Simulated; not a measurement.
**NClO (nitrosyl chloride) at MP2/STO-3G**

Aim: the vertical ionisation energy of NClO (nitrosyl chloride) at MP2/STO-3G, from 2 runs. 

The results are computed with an electronic-structure code.

51 further runs of the same task are left out: 3 that didn't finish, 48 set aside as unsound or not needed.

**1. The system as given**

NClO: 3 atoms, total charge 0, spin state singlet. SMILES: `O=NCl`. The coordinates come from a GFN2-xTB relaxation.

Bond lengths: O1–N2 1.163 Å, N2–Cl3 1.793 Å. Angles: O1–N2–Cl3 115.6°.

**2. The energy at MP2/STO-3G**

Input file input.yaml:

```yaml
crystal:
  periodic: [false, false, false]
  atoms:
    - {symbol: O, position_ang: [0.995450, -0.326040, 0.512650]}
    - {symbol: "N", position_ang: [0.005860, -0.551390, -0.056070]}
    - {symbol: Cl, position_ang: [-1.001310, 0.877440, -0.456580]}
basis:
  gaussian:
    orbitals: STO-3G
correlation:
  method: mp2
  frozen_orbitals: {Cl: 5, "N": 1, O: 1}
accuracy: high
```

Command:

```sh
$ dft run input.yaml --threads 1 --pin off --max-ram 2610MiB --events-out events.jsonl --progress --plain --runs-dir runs
```

Log:

```text
Warning: RAYON_NUM_THREADS=1 ignored (pool sized by the plan → 1); use --threads N
Functional definition: HF
  name "HF"
  exchange = exact_x
  correlation = 0
328 factors; integrals over basis functions are off by at most 3.2e-8 eV
mean field evaluation 1: about -15836.1807 eV, gradient 2.4e1 eV
mean field evaluation 2: about -15836.3012 eV, gradient 2.4e1 eV
mean field evaluation 4: about -15838.7561 eV, gradient 2.8e0 eV
mean field evaluation 8: about -15838.8422 eV, gradient 2.8e-2 eV
mean field evaluation 16: about -15838.8366 eV, gradient 1.4e-8 eV
mean field -15838.83660605 eV, -582.0665093234 hartree, gradient 1.4e-8 eV, S^2 0.000000; 0 other end points of the search recorded, 0 dependent functions left out; unrestricted orbitals would lower it
7 core orbitals not correlated: weight in the atoms' cores, before any rotation towards them, 1.000 or more for the frozen orbitals, at most 0.000 for the correlated occupied ones
reference -15838.83660605 eV, -582.0665093234 hartree; 9, 9 occupied and 3, 3 virtual orbitals, 328 factors
second order -3.90025058 eV of doubles, -0.00000000 eV of singles
Total energy: -15842.73685663 eV, -582.2098408886 hartree
```

Wall time 0.12 s (1 thread of Arm Neoverse V1, shared host).

**3. The doublet cation at the same level**

input.yaml, as its differences from that of step 2:

```diff
@@ -9,2 +9,4 @@
     orbitals: STO-3G
+total_charge: 1
+accuracy: high
 correlation:
@@ -12,2 +14,4 @@
   frozen_orbitals: {Cl: 5, "N": 1, O: 1}
-accuracy: high
+magnetization:
+  spin_polarized: true
+  initial_magnetization: 1
```

Command:

```sh
$ dft run input.yaml --threads 1 --pin off --max-ram 2610MiB --events-out events.jsonl --progress --plain --runs-dir runs
```

Log, shortened:

```text
Warning: RAYON_NUM_THREADS=1 ignored (pool sized by the plan → 1); use --threads N
[... 2 set-up lines as earlier in the session ...]
[...]
328 factors; integrals over basis functions are off by at most 3.2e-8 eV
[...]
mean field -15829.96953455 eV, -581.7406504560 hartree, gradient 2.1e-8 eV, S^2 1.054408; 15 other end points of the search recorded, 0 dependent functions left out
7 core orbitals not correlated: weight in the atoms' cores, before any rotation towards them, 1.000 or more for the frozen orbitals, at most 0.000 for the correlated occupied ones
reference -15829.96953455 eV, -581.7406504560 hartree; 9, 8 occupied and 3, 4 virtual orbitals, 328 factors
second order -3.49629460 eV of doubles, -0.00000000 eV of singles
Total energy: -15833.46582915 eV, -581.8691369126 hartree
```

Wall time 0.68 s (1 thread of Arm Neoverse V1, shared host).

**4. Results**

At MP2/STO-3G, 7 core orbitals frozen:

```
                                                   quantity          value
                                 singlet NClO: total energy  -582.20984 Eh
  singlet NClO: correlation energy (7 core orbitals frozen)     -143.3 mEh
                               doublet cation: total energy  -581.86914 Eh
doublet cation: correlation energy (7 core orbitals frozen)     -128.5 mEh
          doublet cation: ⟨S²⟩ of the reference determinant          1.054
         vertical ionisation energy (to the doublet cation)       9.271 eV
```

**Reading.** The vertical ionisation energy comes to 9.27 eV (895 kJ/mol). In a minimal basis such a difference can be off by several eV, whatever the method. The restricted solution (singlet NClO) is unstable to spin breaking: an unrestricted one lies lower. ⟨S²⟩ (doublet cation) is 1.05 where a pure doublet has 0.75: the reference is spin-contaminated.
